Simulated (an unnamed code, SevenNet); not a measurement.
Polycrystal shear modulus (GPa) of 30 elemental solids other than molecular ones, computed with the machine-learned potential SevenNet-l3i5 (trained on PBE and PBE+U data) and with r²SCAN in the unnamed code (PAW). The set holds measured phases with no doubt noted on the run or the magnetic state but for the caveats below. 5 more of the class have both values but aren't in it, for one of these reasons: built or high-temperature cells, doubts on the run or the magnetic state, unlike cells, values of zero, layered or molecular crystals. Solids without a value at one level (not run, failed, or a magnetic order lost), or held back for tests, aren't counted.

All rows, in order of the shift (worked out from unrounded values):

```csv
solid,SevenNet-l3i5,r²SCAN,shift (%)
bcc Ba,10.3,6.15,-41
fcc Pd,53.3,39.5,-26
fcc Sr,6.76,5.19,-23
hcp Sc,33.0,27.6,-16.4
fcc Pt,56.9,52.0,-8.5
fcc Ca,7.18,9.46,+32
fcc Ag,21.6,29.8,+38
diamond-structure Si,48.1,68.6,+42
diamond,380,549,+44
fcc Cu,40.2,59.2,+47
fcc Rh,102,164,+60
hcp Y,14.2,24.7,+74
hcp Zr,21.7,40.9,+88
fcc Ir,123,239,+95
fcc Al,17.6,35.5,+101
diamond-structure Ge,26.8,55.4,+106
body-centred tetragonal In,2.04,4.34,+112
double-hcp La,6.25,13.8,+120
hcp Mg,10.8,23.9,+120
fcc Au,9.66,22.7,+135
hcp Re,73.6,181,+147
hcp Os,114,281,+147
hcp Ru,84.8,210,+148
hcp Tc,53.7,146,+172
hcp Be,61.2,173,+182
hcp Ti,17.1,51.9,+203
hcp Zn,16.9,52.7,+211
hcp Tl,0.95,4.10,+331
fcc Pb,2.26,10.3,+356
hcp Cd,4.48,24.7,+450
```

The shift from SevenNet-l3i5 to r²SCAN has a median of +104 %, and eight in ten lie between -17.1 % and +223 %; r²SCAN is the larger in 25 of 30. Each level is at its own cell, so the shift holds the change of volume too.

The unnamed code's runs of these crystals have no spin polarisation. A magnetic state wasn't tried for fcc Pd, hcp Sc, fcc Pt, hcp Ti, hcp Y, fcc Rh with meta-GGA or hybrid levels, which favour moments.

Spin–orbit coupling is left out, also for the solids with elements from indium on (body-centred tetragonal In, fcc Pt, hcp Os, bcc Ba, double-hcp La, hcp Tl, fcc Ir, hcp Re, fcc Pb, fcc Au); its size isn't shown.

Each level is taken at its own relaxed cell. The unnamed code's density-functional and Hartree–Fock values are scalar-relativistic unless marked +SOC, with PAW data made under PBE.

The unnamed code is a program for electronic structure.
